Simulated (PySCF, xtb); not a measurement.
C2H4O2, SMILES CC(=O)O (connectivity only; charge and spin as stated), charge +1, multiplicity 2.

Geometry optimised at B3LYP-D3(BJ)/def2-SVP. The multiplicity is an assumed one; other spin states were not compared. One conformer was computed; it need not be the lowest.

Computed with C-PCM-B3LYP/def2-SVP (PySCF).

The values are the electrostatic part of the solvation free energy, E(continuum) − E(gas) at the gas-phase geometry, in a cavity of scaled van der Waals radii (PySCF's table); cavitation and dispersion terms are not included.

Problem. Estimate the values in water (ε = 78.36), acetone (ε = 20.49), n-hexane (ε = 1.88). (An estimate is asked for; the answer gives what the named calculation found.)

Solution. 
| solvent | ε | ΔG(elec) (kcal/mol) |
|---|---|---|
| water | 78.36 | -67.6 |
| acetone | 20.49 | -65.1 |
| n-hexane | 1.88 | -32.0 |

For comparison, GFN2-xTB/ALPB(water) (xtb, at the GFN2-xTB geometry, all terms of that model) gives -71.2 kcal/mol.
